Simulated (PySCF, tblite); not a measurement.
# C3H9O2+, a complex of two parts: infrared bands, NMR shifts, interaction energy, spin-spin couplings, core binding energies and electronic excitations, part 4 of 4

tblite 0.8.0 and PySCF 2.14.0. Atoms count from 0, parts from 1. The steps go on from the part before.

### 10 TDDFT and polarisability: KT2/aug-pcseg-1 in chloroform

Job settings and geometry (Å):

```
{"job": {"kind": "uv", "xc": "KT2", "basis": "aug-pcseg-1", "nstates": 3, "ntriplets": 0, "tda": false, "solvent": "chloroform", "scf": {"level_shift": 0.3}, "grid": 1}, "charge": 1, "multiplicity": 1, "parts": [{"atoms": "0-6", "charge": 1, "multiplicity": 1}, {"atoms": "7-13", "charge": 0, "multiplicity": 1}]}
C     -0.171688    -0.118064    -0.203802
O      0.931100    -0.066313     0.725692
H      0.135993    -0.747179    -1.035408
H     -1.063520    -0.531147     0.266433
H     -0.377099     0.884577    -0.573590
H      0.696654     0.532558     1.452486
H      1.224131    -1.220653     1.155627
C      2.847723    -2.503099     2.031024
C      2.404584    -3.094793     0.771431
O      1.507747    -2.328816     1.573965
H      3.465608    -1.614536     2.024231
H      2.933127    -3.127322     2.911154
H      2.166357    -4.149928     0.733308
H      2.695700    -2.645439    -0.169051
```

Level: TDDFT KT2/aug-pcseg-1, vertical, IEF-PCM chloroform (non-equilibrium linear response), core orbitals frozen in the response.

What it wrote:

```text
final grid: 48152 points
cycle   1  E = -273.9878310703  dE =  6.744e-01  |g| = 6.093e-01  |ddm| = 5.679e+00
cycle   2  E = -274.0092487371  dE = -2.142e-02  |g| = 5.971e-01  |ddm| = 1.491e+00
cycle   3  E = -274.0689464828  dE = -5.970e-02  |g| = 1.189e-01  |ddm| = 5.720e-01
cycle   4  E = -274.0717758245  dE = -2.829e-03  |g| = 3.162e-02  |ddm| = 2.025e-01
cycle   5  E = -274.0719754364  dE = -1.996e-04  |g| = 8.190e-03  |ddm| = 8.352e-02
cycle   6  E = -274.0719870660  dE = -1.163e-05  |g| = 3.627e-03  |ddm| = 2.165e-02
cycle   7  E = -274.0719893738  dE = -2.308e-06  |g| = 1.159e-03  |ddm| = 5.440e-03
cycle   8  E = -274.0719896503  dE = -2.765e-07  |g| = 2.335e-04  |ddm| = 1.857e-03
cycle   9  E = -274.0719896672  dE = -1.695e-08  |g| = 5.450e-05  |ddm| = 7.336e-04
cycle  10  E = -274.0719896691  dE = -1.862e-09  |g| = 2.072e-05  |ddm| = 2.216e-04
cycle  11  E = -274.0719896694  dE = -3.366e-10  |g| = 8.997e-06  |ddm| = 7.451e-05
level shift removed, Fock matrix diagonalised once more
converged SCF energy = -274.0719896694

Static polarisability (au): isotropic 55.997, principal 47.306 56.404 64.281

Singlet excitations
state   eV       nm        f      main configurations
  1   7.4118    167.3   0.02543   H->L 0.99
  2   7.7996    159.0   0.00130   H-1->L 0.99
  3   8.2679    150.0   0.01461   H->L+1 0.97

== part 1 alone, relaxed ==
final grid: 22720 points
cycle   1  E = -117.7906521693  dE =  3.046e-01  |g| = 3.346e-01  |ddm| = 2.769e+00
cycle   2  E = -117.8153186995  dE = -2.467e-02  |g| = 1.935e-01  |ddm| = 6.659e-01
cycle   3  E = -117.8221811764  dE = -6.862e-03  |g| = 4.410e-02  |ddm| = 1.911e-01
cycle   4  E = -117.8225111151  dE = -3.299e-04  |g| = 1.538e-02  |ddm| = 4.133e-02
cycle   5  E = -117.8225596054  dE = -4.849e-05  |g| = 2.642e-03  |ddm| = 1.693e-02
cycle   6  E = -117.8225611790  dE = -1.574e-06  |g| = 6.164e-04  |ddm| = 3.254e-03
cycle   7  E = -117.8225613084  dE = -1.294e-07  |g| = 1.308e-04  |ddm| = 9.484e-04
cycle   8  E = -117.8225613192  dE = -1.077e-08  |g| = 4.210e-05  |ddm| = 3.026e-04
cycle   9  E = -117.8225613206  dE = -1.369e-09  |g| = 1.609e-05  |ddm| = 1.038e-04
cycle  10  E = -117.8225613208  dE = -2.035e-10  |g| = 6.401e-06  |ddm| = 3.893e-05
level shift removed, Fock matrix diagonalised once more
converged SCF energy = -117.8225613208

Static polarisability (au): isotropic 20.491, principal 18.873 20.357 22.243

Singlet excitations
state   eV       nm        f      main configurations
  1   8.5144    145.6   0.00044   H->L 1.00
  2   9.3402    132.7   0.00292   H-1->L 1.00
  3  10.1420    122.2   0.04787   H->L+1 0.99

== part 2 alone, relaxed ==
final grid: 25432 points
cycle   1  E = -156.1275450656  dE =  4.265e-01  |g| = 6.184e-01  |ddm| = 3.368e+00
cycle   2  E = -156.1060844322  dE =  2.146e-02  |g| = 7.654e-01  |ddm| = 1.196e+00
cycle   3  E = -156.1998570365  dE = -9.377e-02  |g| = 2.209e-01  |ddm| = 3.241e-01
cycle   4  E = -156.2090803368  dE = -9.223e-03  |g| = 5.262e-02  |ddm| = 1.898e-01
cycle   5  E = -156.2097014815  dE = -6.211e-04  |g| = 1.081e-02  |ddm| = 6.246e-02
cycle   6  E = -156.2097365749  dE = -3.509e-05  |g| = 3.136e-03  |ddm| = 1.507e-02
cycle   7  E = -156.2097401118  dE = -3.537e-06  |g| = 1.215e-03  |ddm| = 4.285e-03
cycle   8  E = -156.2097406490  dE = -5.372e-07  |g| = 4.884e-04  |ddm| = 1.722e-03
cycle   9  E = -156.2097407352  dE = -8.617e-08  |g| = 2.128e-04  |ddm| = 7.400e-04
cycle  10  E = -156.2097407515  dE = -1.632e-08  |g| = 9.065e-05  |ddm| = 3.217e-04
cycle  11  E = -156.2097407546  dE = -3.048e-09  |g| = 3.938e-05  |ddm| = 1.426e-04
cycle  12  E = -156.2097407552  dE = -5.961e-10  |g| = 1.699e-05  |ddm| = 6.424e-05
level shift removed, Fock matrix diagonalised once more
converged SCF energy = -156.2097407552

Static polarisability (au): isotropic 34.728, principal 32.134 32.455 39.596

Singlet excitations
state   eV       nm        f      main configurations
  1   6.3494    195.3   0.02344   H->L 1.00
  2   6.7883    182.6   0.01800   H->L+1 1.00
  3   6.8021    182.3   0.00000   H->L+2 1.00
```

It took 24 s on 1 thread of Intel Xeon Platinum 8259CL at 2.50GHz, shared host; peak memory 0.76 GiB.

In short: HOMO -9.22 eV, LUMO -1.91 eV; lowest singlet 7.41 eV.

### 11 Counterpoise and decomposition: wB97X-D3(BJ)/6-31++G**

Same as in step 10 but for these lines:

```diff
@@ -1,2 +1,2 @@
-{"job": {"kind": "uv", "xc": "KT2", "basis": "aug-pcseg-1", "nstates": 3, "ntriplets": 0, "tda": false, "solvent": "chloroform", "scf": {"level_shift": 0.3}, "grid": 1}, "charge": 1, "multiplicity": 1, "parts": [{"atoms": "0-6", "charge": 1, "multiplicity": 1}, {"atoms": "7-13", "charge": 0, "multiplicity": 1}]}
+{"job": {"kind": "inter", "xc": "wB97X-D3(BJ)", "basis": "6-31++G**", "scf": {"guess": "1e", "max_cycle": 88}}, "charge": 1, "multiplicity": 1, "parts": [{"atoms": "0-6", "charge": 1, "multiplicity": 1}, {"atoms": "7-13", "charge": 0, "multiplicity": 1}]}
 C     -0.171688    -0.118064    -0.203802
```

Method: wB97X-D3(BJ)/6-31++G** interaction energy, counterpoise and uncorrected, gas phase.

What it wrote:

```text
part 1, own basis, geometry of the cluster
final grid: 49280 points
cycle   1  E = -95.1272540900  dE =  6.582e+00  |g| = 4.524e+00  |ddm| = 6.886e+01
cycle   2  E = -101.7622793398  dE = -6.635e+00  |g| = 6.147e+00  |ddm| = 6.893e+01
cycle   3  E = -113.0763908472  dE = -1.131e+01  |g| = 3.541e+00  |ddm| = 4.802e+00
cycle   4  E = -114.9339684367  dE = -1.858e+00  |g| = 2.222e+00  |ddm| = 1.476e+00
cycle   5  E = -115.8585907059  dE = -9.246e-01  |g| = 7.869e-01  |ddm| = 1.074e+00
cycle   6  E = -115.9857232731  dE = -1.271e-01  |g| = 4.052e-01  |ddm| = 5.281e-01
cycle   7  E = -116.0181081482  dE = -3.238e-02  |g| = 4.969e-02  |ddm| = 3.032e-01
cycle   8  E = -116.0185837333  dE = -4.756e-04  |g| = 4.010e-03  |ddm| = 3.259e-02
cycle   9  E = -116.0185922553  dE = -8.522e-06  |g| = 1.154e-03  |ddm| = 7.894e-03
cycle  10  E = -116.0185931447  dE = -8.894e-07  |g| = 3.055e-04  |ddm| = 2.451e-03
cycle  11  E = -116.0185932491  dE = -1.045e-07  |g| = 7.695e-05  |ddm| = 9.666e-04
cycle  12  E = -116.0185932542  dE = -5.089e-09  |g| = 1.069e-05  |ddm| = 2.310e-04
cycle  13  E = -116.0185932543  dE = -8.197e-11  |g| = 2.210e-06  |ddm| = 2.687e-05
converged SCF energy = -116.0185932543

part 2, own basis, geometry of the cluster
final grid: 55112 points
cycle   1  E = -123.8545060169  dE =  9.626e+00  |g| = 4.735e+00  |ddm| = 4.133e+02
cycle   2  E = -135.8629181288  dE = -1.201e+01  |g| = 6.848e+00  |ddm| = 4.142e+02
cycle   3  E = -148.5648981096  dE = -1.270e+01  |g| = 4.539e+00  |ddm| = 5.125e+00
cycle   4  E = -150.6296920900  dE = -2.065e+00  |g| = 3.637e+00  |ddm| = 1.227e+00
cycle   5  E = -152.9615949377  dE = -2.332e+00  |g| = 1.904e+00  |ddm| = 1.649e+00
cycle   6  E = -153.7657355254  dE = -8.041e-01  |g| = 5.723e-01  |ddm| = 1.336e+00
cycle   7  E = -153.8363782893  dE = -7.064e-02  |g| = 2.204e-01  |ddm| = 8.489e-01
cycle   8  E = -153.8439793875  dE = -7.601e-03  |g| = 8.350e-02  |ddm| = 2.183e-01
cycle   9  E = -153.8454363799  dE = -1.457e-03  |g| = 5.420e-03  |ddm| = 8.653e-02
cycle  10  E = -153.8454461527  dE = -9.773e-06  |g| = 7.647e-04  |ddm| = 1.451e-02
cycle  11  E = -153.8454465380  dE = -3.853e-07  |g| = 1.881e-04  |ddm| = 2.457e-03
cycle  12  E = -153.8454465617  dE = -2.370e-08  |g| = 8.198e-05  |ddm| = 5.414e-04
cycle  13  E = -153.8454465640  dE = -2.357e-09  |g| = 1.926e-05  |ddm| = 1.226e-04
cycle  14  E = -153.8454465642  dE = -2.037e-10  |g| = 2.967e-06  |ddm| = 5.483e-05
converged SCF energy = -153.8454465642

part 1, own basis, relaxed alone
final grid: 49280 points
cycle   1  E = -94.7696326230  dE =  7.049e+00  |g| = 4.804e+00  |ddm| = 6.637e+01
cycle   2  E = -99.0646806648  dE = -4.295e+00  |g| = 6.041e+00  |ddm| = 6.647e+01
cycle   3  E = -113.7956880077  dE = -1.473e+01  |g| = 3.077e+00  |ddm| = 5.686e+00
cycle   4  E = -115.5436367312  dE = -1.748e+00  |g| = 1.573e+00  |ddm| = 1.960e+00
cycle   5  E = -115.9966536629  dE = -4.530e-01  |g| = 4.603e-01  |ddm| = 7.708e-01
cycle   6  E = -116.0533730137  dE = -5.672e-02  |g| = 1.793e-01  |ddm| = 4.514e-01
cycle   7  E = -116.0602868147  dE = -6.914e-03  |g| = 2.442e-02  |ddm| = 1.608e-01
cycle   8  E = -116.0604055573  dE = -1.187e-04  |g| = 2.643e-03  |ddm| = 1.947e-02
cycle   9  E = -116.0604086621  dE = -3.105e-06  |g| = 8.656e-04  |ddm| = 5.469e-03
cycle  10  E = -116.0604088587  dE = -1.966e-07  |g| = 8.504e-05  |ddm| = 1.175e-03
cycle  11  E = -116.0604088631  dE = -4.417e-09  |g| = 1.565e-05  |ddm| = 2.258e-04
cycle  12  E = -116.0604088633  dE = -1.785e-10  |g| = 3.367e-06  |ddm| = 4.539e-05
converged SCF energy = -116.0604088633

part 2, own basis, relaxed alone
final grid: 55112 points
cycle   1  E = -123.3678087424  dE =  9.738e+00  |g| = 4.773e+00  |ddm| = 4.078e+02
cycle   2  E = -135.3880952426  dE = -1.202e+01  |g| = 6.933e+00  |ddm| = 4.087e+02
cycle   3  E = -148.4571946838  dE = -1.307e+01  |g| = 4.600e+00  |ddm| = 5.202e+00
cycle   4  E = -150.5430241929  dE = -2.086e+00  |g| = 3.698e+00  |ddm| = 1.234e+00
cycle   5  E = -152.9227296206  dE = -2.380e+00  |g| = 1.947e+00  |ddm| = 1.669e+00
cycle   6  E = -153.7363455706  dE = -8.136e-01  |g| = 6.895e-01  |ddm| = 1.317e+00
cycle   7  E = -153.8181011688  dE = -8.176e-02  |g| = 3.782e-01  |ddm| = 1.001e+00
cycle   8  E = -153.8436042546  dE = -2.550e-02  |g| = 6.086e-02  |ddm| = 3.133e-01
cycle   9  E = -153.8444282556  dE = -8.240e-04  |g| = 4.532e-03  |ddm| = 7.727e-02
cycle  10  E = -153.8444359961  dE = -7.740e-06  |g| = 5.800e-04  |ddm| = 1.368e-02
cycle  11  E = -153.8444362609  dE = -2.649e-07  |g| = 1.328e-04  |ddm| = 2.106e-03
cycle  12  E = -153.8444362759  dE = -1.499e-08  |g| = 2.952e-05  |ddm| = 4.564e-04
cycle  13  E = -153.8444362765  dE = -5.337e-10  |g| = 1.650e-05  |ddm| = 9.141e-05
converged SCF energy = -153.8444362765

cluster
final grid: 104392 points
cycle   1  E = -161.7325980049  dE =  6.497e+01  |g| = 9.909e+00  |ddm| = 5.880e+02
cycle   2  E = -186.9135359961  dE = -2.518e+01  |g| = 1.187e+01  |ddm| = 5.885e+02
cycle   3  E = -248.0738603890  dE = -6.116e+01  |g| = 6.346e+00  |ddm| = 1.939e+01
cycle   4  E = -264.2192976519  dE = -1.615e+01  |g| = 4.085e+00  |ddm| = 1.699e+01
cycle   5  E = -266.6007330344  dE = -2.381e+00  |g| = 2.721e+00  |ddm| = 1.249e+01
cycle   6  E = -269.8739545629  dE = -3.273e+00  |g| = 6.114e-01  |ddm| = 5.710e+00
cycle   7  E = -269.9470897914  dE = -7.314e-02  |g| = 2.297e-01  |ddm| = 5.189e-01
cycle   8  E = -269.9549368298  dE = -7.847e-03  |g| = 1.150e-01  |ddm| = 2.125e-01
cycle   9  E = -269.9573871278  dE = -2.450e-03  |g| = 5.833e-02  |ddm| = 9.025e-02
cycle  10  E = -269.9581721864  dE = -7.851e-04  |g| = 1.372e-02  |ddm| = 6.532e-02
cycle  11  E = -269.9582328714  dE = -6.068e-05  |g| = 1.764e-03  |ddm| = 3.119e-02
cycle  12  E = -269.9582342058  dE = -1.334e-06  |g| = 6.248e-04  |ddm| = 5.558e-03
cycle  13  E = -269.9582343272  dE = -1.214e-07  |g| = 2.214e-04  |ddm| = 1.078e-03
cycle  14  E = -269.9582343440  dE = -1.682e-08  |g| = 5.272e-05  |ddm| = 3.711e-04
cycle  15  E = -269.9582343452  dE = -1.239e-09  |g| = 1.682e-05  |ddm| = 1.425e-04
cycle  16  E = -269.9582343453  dE = -9.072e-11  |g| = 8.024e-06  |ddm| = 3.738e-05
converged SCF energy = -269.9582343453

part 1 in the basis of the cluster
final grid: 104392 points
cycle   1  E = -116.0190891729  dE = -4.992e-04  |g| = 4.532e-03  |ddm| = 3.744e-01
cycle   2  E = -116.0190972271  dE = -8.054e-06  |g| = 7.406e-04  |ddm| = 4.166e-02
cycle   3  E = -116.0190974572  dE = -2.300e-07  |g| = 3.809e-04  |ddm| = 7.218e-03
cycle   4  E = -116.0190974831  dE = -2.593e-08  |g| = 8.170e-05  |ddm| = 3.346e-04
cycle   5  E = -116.0190974849  dE = -1.777e-09  |g| = 1.226e-05  |ddm| = 2.327e-04
cycle   6  E = -116.0190974850  dE = -8.490e-11  |g| = 3.245e-06  |ddm| = 5.400e-05
converged SCF energy = -116.0190974850

part 2 in the basis of the cluster
final grid: 104392 points
cycle   1  E = -153.8466137659  dE = -1.167e-03  |g| = 8.843e-03  |ddm| = 6.600e-01
cycle   2  E = -153.8466489356  dE = -3.517e-05  |g| = 2.869e-03  |ddm| = 1.182e-01
cycle   3  E = -153.8466502801  dE = -1.344e-06  |g| = 2.893e-03  |ddm| = 2.759e-02
cycle   4  E = -153.8466518741  dE = -1.594e-06  |g| = 1.996e-04  |ddm| = 4.713e-03
cycle   5  E = -153.8466518899  dE = -1.584e-08  |g| = 7.879e-05  |ddm| = 1.382e-03
cycle   6  E = -153.8466518920  dE = -2.089e-09  |g| = 1.320e-05  |ddm| = 3.284e-04
cycle   7  E = -153.8466518921  dE = -9.277e-11  |g| = 3.556e-06  |ddm| = 5.886e-05
converged SCF energy = -153.8466518921

Interaction energy (kcal/mol)
  counterpoise      -59.746
  uncorrected       -60.821
  dispersion part    -1.711
  deformation        25.528
  binding           -34.218

Decomposition of the uncorrected value (kcal/mol)
  electrostatic     -45.367
  Pauli              57.330
  orbital           -71.073
  dispersion         -1.711

Charge of each part in the cluster: 0.787 0.213
```

Run time: 43 s. Hardware: 1 thread of Intel Xeon Platinum 8259CL at 2.50GHz, shared host; peak memory 0.65 GiB.

Despite a poor start guess, the SCF converged in each of its 7 runs, the longest in 16 cycles.


Counterpoise interaction energy: -59.75 kcal/mol.

At this geometry H6 is shared between O1 (1.27 Å) and O9 (1.22 Å): a shared proton, so the energy depends on which part it is counted to.

### 12 Side by side

Energies in kcal/mol, with wall time:

| run | counterpoise | BSSE | electrostatic | Pauli | orbital | dispersion | time |
| --- | --- | --- | --- | --- | --- | --- | --- |
| PBE0-D3(BJ)/def2-TZVP | -60.40 | 0.54 | -41.87 | 55.07 | -72.89 | -1.25 | 45 s |
| revPBE-D3(BJ)/def2-TZVP | -56.99 | 0.66 | -40.48 | 61.46 | -75.77 | -2.87 | 60 s |
| wB97X-D3(BJ)/6-31++G** | -59.75 | 1.07 | -45.37 | 57.33 | -71.07 | -1.71 | 43 s |

### 13 Run by run: electronic excitations

Excitations and ground-state properties, with basis size and wall time:

| run | lowest singlet (eV) | brightest (eV) | f | gap (eV) | α (Å³) | functions | time |
| --- | --- | --- | --- | --- | --- | --- | --- |
| wB97X-D/def2-SVPD | 8.91 | 10.71 | 0.049 | 13.82 | 6.59 | 178 | 36 s |
| KT2/aug-pcseg-1 in chloroform | 7.41 | 7.41 | 0.025 | 7.31 | 8.30 | 196 | 24 s |

### 14 Results

This closing draws on all 4 parts.

| quantity | value |
| --- | --- |
| binding energy (GFN2-xTB) | -27.32 kcal/mol (rough: tight binding is poor for bare ions) |
| strongest single infrared mode (GFN2-xTB) | 679 cm⁻¹ |
| $^{13}$C shifts against TMS (PBE0/pcSseg-1) | 58.6, 48.0, 47.7 ppm |
| $^{1}$H shifts against TMS (PBE0/pcSseg-1) | 17.62, 4.65, 4.32, 4.18, 3.87, 3.81, 3.66, 3.63, 3.15 ppm |
| $^{17}$O shifts against H2O (PBE0/pcSseg-1) | 27.4, -4.1 ppm |
| largest proton shift on binding | H6, +11.25 ppm |
| interaction energy, counterpoise (PBE0-D3(BJ)/def2-TZVP) | -60.40 kcal/mol |
| superposition error | 0.54 kcal/mol |
| binding energy (with deformation) | -34.63 kcal/mol |
| ΔG of binding, 298 K, 1 atm (xTB thermal terms) | -25.8 kcal/mol |
| largest coupling of the table (B3LYP/pcJ-1) | $^{1}J$(C,H) C7–H11, 197.5 Hz |
| O1s binding energies, SCAN/pcX-2 | O1 545.88, O9 545.60 eV |
| C1s binding energies, SCAN/pcX-2 (standing for 1 of 3 atoms) | C0 297.70 eV |
| lowest singlet (wB97X-D/def2-SVPD) | 8.91 eV (139 nm), f = 0.010 |
| brightest single state of those computed | state 6, 10.71 eV, f = 0.049 |
| lowest triplet | 8.51 eV |
| range of the interaction energy over the runs of this table | -60.40 to -56.99 kcal/mol |
| range of the lowest singlet | 7.41 to 8.91 eV |

**Reading.** In the one minimum found, at its xTB geometry, the leading contact, judged by the atoms' radii, is H6···O9 (hydrogen bond, 1.22 Å). No mode is imaginary at GFN2-xTB; the softest lies at 41 cm⁻¹. At PBE0/pcSseg-1: Shielding is most anisotropic at O9 (span 238 ppm, paramagnetic term -54 ppm). On binding (GIAO PBE0/pcSseg-1 NMR shielding, non-relativistic, gas phase), H6 moves most among the protons, 11.25 ppm downfield. At this geometry H6 is shared between O1 (1.27 Å) and O9 (1.22 Å): a shared proton, so the energy depends on which part it is counted to. With harmonic xTB thermal terms the free energy of binding in the gas phase is about -25.8 kcal/mol; soft modes make that rough. The geometry is that of tight binding, not a minimum at this level, so the binding values are rough. A part with a negative deformation was relaxed at another level. The first singlet state (HOMO→LUMO 0.86) lies at 8.91 eV and is weak; of the 6 states computed, the strongest absorption comes from state 6 at 10.71 eV (the last computed, so partners may be missing). The lowest triplet lies 0.40 eV below the lowest singlet (triplets in Tamm-Dancoff, singlets in full TDDFT). The interaction energy runs from -60.40 (PBE0-D3(BJ)/def2-TZVP) to -56.99 kcal/mol (revPBE-D3(BJ)/def2-TZVP). The lowest singlet runs from 7.41 eV (KT2/aug-pcseg-1 in chloroform) to 8.91 eV (wB97X-D/def2-SVPD), while the orbital gap spans 7.31 to 13.82 eV. The lowest state need not be the same one in every run. The runs solved for a few states only, so the brightest column depends on that window.
